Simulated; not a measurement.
We consider rock-salt SrSe, described by r²SCAN (PAW).

Numerical settings: plane-wave cutoff 560 eV, 10×10×10 k mesh, Fermi–Dirac smearing 0.01 eV, scalar-relativistic PAW data made under PBE.

Response to compression and expansion:

| V (Å³/atom) | P (GPa) | direct gap at Γ (eV) | smallest gap on the k mesh (eV) |
|---|---|---|---|
| 29.012 | 3.17 | 3.979 | 2.534 |
| 29.629 | 2.00 | 3.867 | 2.583 |
| 30.246 | 0.95 | 3.759 | 2.629 |
| 30.863 | 0.00 | 3.656 | 2.671 |
| 31.481 | -0.85 | 3.557 | 2.710 |
| 32.098 | -1.61 | 3.462 | 2.746 |
| 32.715 | -2.30 | 3.371 | 2.780 |

The fundamental gap (2.67 eV at the equilibrium volume, with added k points) lies elsewhere than Γ–Γ.

Spin–orbit coupling is not included.

The program is a code for electronic structure.
